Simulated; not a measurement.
**Which is lower?**

The two ends of one reaction step of C₃H₆O, closed shell (PBE0-D4/def2-TZVP).

A:

```tsv
atom	x (Å)	y (Å)	z (Å)
H1	-0.0986	0.8194	-2.0164
C2	0.8245	1.0523	0.2104
C3	-0.0021	0.1162	-0.2504
C4	-0.5422	-1.0169	0.5464
O5	-0.4646	0.0759	-1.5273
H6	1.1578	1.0305	1.2377
H7	1.1864	1.8570	-0.4206
H8	-0.2531	-1.9683	0.0920
H9	-0.1734	-0.9843	1.5700
H10	-1.6348	-0.9818	0.5582
```

B:

H1  (0.616, 1.884, -0.951)
C2  (0.692, 1.060, -0.244)
C3  (-0.426, 0.077, -0.473)
C4  (-0.489, -1.096, 0.470)
O5  (-1.227, 0.221, -1.362)
H6  (0.660, 1.442, 0.780)
H7  (1.658, 0.560, -0.364)
H8  (0.457, -1.645, 0.458)
H9  (-0.635, -0.744, 1.496)
H10  (-1.306, -1.758, 0.191)
(Å)

Basis: def2-TZVPP; cores frozen in the correlated methods. B3LYP uses VWN-RPA correlation.

(1) Which structure is lower at CCSD(T), and by how much? (To be estimated.)

T1 diagnostic: at most 0.014.

Answers

(1) The calculation gives: B, by 47.3 kJ/mol (electronic energy, against the other). By their contacts, A is C₃H₆O (C=C(C)O) and B is C₃H₆O (CC(C)=O).

All methods give the same order:

| method | E(B) − E(A) (kJ/mol) |
| --- | --- |
| SPW92 | -34.3 |
| PBE-D4 | -46.7 |
| BLYP-D4 | -48.7 |
| r2SCAN-D4 | -47.1 |
| B97M-V | -49.8 |
| PBE0-D4 | -46.2 |
| B3LYP-D4 | -47.6 |
| r2SCAN0-D4 | -45.9 |
| BHLYP-D4 | -48.0 |
| CAM-B3LYP-D4 | -47.7 |
| wB97X-V | -52.9 |
| wB97M-V | -47.0 |
| B2PLYP | -49.2 |
| PBE-QIDH | -47.5 |
| RPA on PBE | -50.4 |
| HF | -56.6 |
| MP2 | -46.9 |
| CCSD | -48.0 |
| CCSD(T) | -47.3 |

For scale, one of the runs: CCSD(T)/def2-TZVPP, 208 basis functions (an equivalent command: `dft run in.yaml --threads 4`). Hardware: 4 CPU threads, shared host. Wall time 35 s; peak host memory 3 GiB.
